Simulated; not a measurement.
Two isomers of C3H6N2: A = `CC1N=C1N`, B = `N=CCC=N`.

Computed with an electronic-structure code on PBE0-D4/def2-TZVP structures; ΔE is electronic, products minus reactants. CCSD(T)/CBS is the MP2 limit (def2-TZVPP, def2-QZVPP) plus CCSD(T) − MP2 in def2-TZVPP, frozen cores. Functionals use def2-TZVPP. B3LYP here is the variant with VWN-RPA as its local correlation; programs differ in this. Each species was taken in one conformer, which may not be the lowest.

Q: Which is lower in electronic energy at CCSD(T)/CBS, and by how much? (Best estimate.)

A: Computed: B, by 13.3 kcal/mol.

Q: Give E(B) − E(A) in kcal/mol with B2PLYP, CCSD(T)/def2-TZVPP, B3LYP, r2SCAN-D4, PBE0-D4, ωB97M-V, MP2/def2-TZVPP. (An estimate is asked.)

A: Computed: B2PLYP -12.1, CCSD(T)/def2-TZVPP -13.8, B3LYP -12.4, r2SCAN-D4 -8.1, PBE0-D4 -7.1, ωB97M-V -11.1, MP2/def2-TZVPP -9.2. None reverses the order clearly.

Largest T1 diagnostic: 0.013.

In def2-TZVPP, CCSD(T) changes the Hartree–Fock value by +3.5 kcal/mol (the triples alone add +0.4 kcal/mol) and MP2 changes it by +8.0 kcal/mol.

Wall times of runs on species here (11 atoms): PBE0-D4/def2-TZVPP single point (2 runs), 2 to 3.4 s each; CCSD(T)/def2-TZVPP single point (2 runs), 1.7 to 1.8 min each. They ran on 4 threads of Arm Neoverse V2 or Intel Xeon Platinum 8259CL. The hosts were shared, so the times are rough. The program was a development build.
